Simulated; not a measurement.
Input file for the program: R-SVWN5/def2-TZVPP on C4H10 (SMILES CC(C)C).

Input:
```yaml
crystal:
  periodic: [false, false, false]
  atoms:
    - {symbol: C, position_ang: [-0.26208668, 1.20049281, -0.78186074]}
    - {symbol: C, position_ang: [-0.10165187, 0.18175842, 0.34658937]}
    - {symbol: C, position_ang: [-1.04006638, -1.00865314, 0.14837390]}
    - {symbol: C, position_ang: [1.35095819, -0.27910358, 0.46705864]}
    - {symbol: H, position_ang: [0.00187357, 0.75357583, -1.74470924]}
    - {symbol: H, position_ang: [-1.29205859, 1.55679169, -0.85215526]}
    - {symbol: H, position_ang: [0.38443904, 2.06741082, -0.62957328]}
    - {symbol: H, position_ang: [-0.37721755, 0.67447766, 1.28621356]}
    - {symbol: H, position_ang: [-0.95220068, -1.72476687, 0.96824834]}
    - {symbol: H, position_ang: [-2.08248184, -0.68787416, 0.09170576]}
    - {symbol: H, position_ang: [-0.80310223, -1.53553477, -0.78045764]}
    - {symbol: H, position_ang: [1.67409808, -0.77843776, -0.45094867]}
    - {symbol: H, position_ang: [1.47699991, -0.98466651, 1.29109085]}
    - {symbol: H, position_ang: [2.02249707, 0.56452954, 0.64042443]}
basis:
  gaussian:
    orbitals: def2-TZVPP
hamiltonian:
  xc: {name: SVWN5}
scf: {lower_state_search: off}
```

### Question
What total energy does the run end on?

### Answer
-156.9864 hartree.
